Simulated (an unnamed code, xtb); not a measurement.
**Relative energy of two isomers of H7PSi2**

Structure I: `[SiH3][SiH2]P`, a singlet. Structure II: `[SiH3]P[SiH3]`, a singlet. Both are isolated molecules in the gas phase, relaxed with B3LYP-D3(BJ)/def2-SVP, each in the lowest conformer that the search found.

I (Å):

```xyz
10

P    -0.8517    1.2692   -0.0252
Si    0.0015   -2.0008   -1.8597
Si    0.2341    0.3357   -1.8085
H     0.5544   -2.5737   -0.5962
H    -1.4494   -2.3449   -1.9422
H     0.7106   -2.6186   -3.0202
H     1.6735    0.7209   -1.7089
H    -0.3293    0.9495   -3.0480
H    -0.3278    0.3220    0.9102
H    -2.0506    0.5192   -0.2420
```

II (Å):

```xyz
10

P     0.9394    0.2548   -1.1591
Si    0.6931   -2.0026   -1.3051
Si   -1.2732    0.7847   -1.1192
H     0.2489   -2.4909    0.0315
H    -0.3028   -2.4303   -2.3313
H     2.0188   -2.6011   -1.6318
H     1.0867    0.4528   -2.5679
H    -2.0768    0.0773   -2.1594
H    -1.7963    0.4170    0.2274
H    -1.4085    2.2563   -1.3145
```

Energies in hartree; the thermal terms are from B3LYP-D3(BJ)/def2-SVP harmonic frequencies (ideal gas, rigid rotor, one conformer each, 298.15 K, 1 atm) and include the zero-point energy:

|  | I | II |
| --- | --- | --- |
| E, CCSD(T)/def2-TZVP | −923.181775 | −923.190213 |
| zero-point energy | 0.059241 | 0.059634 |
| H(298 K) − E | 0.067202 | 0.067394 |
| G(298 K) − E | 0.028294 | 0.028806 |

Work out ΔE, ΔE₀, ΔH and ΔG for I → II in kcal/mol (1 Eh = 627.51 kcal/mol) and the equilibrium ratio [II]/[I].

1. ΔE = −923.190213 − (−923.181775) = −0.008438 Eh = −5.29 kcal/mol.
2. ΔE₀ = ΔE + ΔZPE = −0.008438 + (+0.000393) Eh = −5.05 kcal/mol.
3. ΔH = ΔE + (+0.000192) Eh = −5.17 kcal/mol.
4. ΔG = ΔE + (+0.000512) Eh = −4.97 kcal/mol, so ΔS = (ΔH − ΔG)/T = −2.8 J/(mol K).
5. kT = 0.9442 mEh, so K = [II]/[I] = exp(−ΔG/kT) = exp(+8.39) ≈ 4.4 × 10^3.

Structure II is favoured at this temperature. An error of 1 kcal/mol in ΔG would change K by a factor of 5.4. Mirror images and further conformers aren't counted.

As drawn, II has 1 P–Si, 1 Si–H in place of 1 Si–Si, 1 P–H.

Other levels gave ΔE = −14.1 (GFN2-xTB); −1.2 (HF/STO-3G, GFN2-xTB geometries); −4.7 (r2SCAN-D4/def2-SVP, GFN2-xTB geometries); −4.2 (B3LYP-D3(BJ)/def2-SVP); −5.7 (HF/def2-TZVP); −6.9 (MP2/def2-TZVP) kcal/mol. The correlated steps freeze 15 core orbitals. Programs: unnamed code, xtb 6.7.1.

Wall-clock times with 10 atoms in the input: unnamed code (10 runs), 0.1 to 55 s each. They ran on 2 threads of Arm Neoverse V2. Each time covers all that its run computed. The hosts were shared, so the times are rough. The unnamed code was a development build.
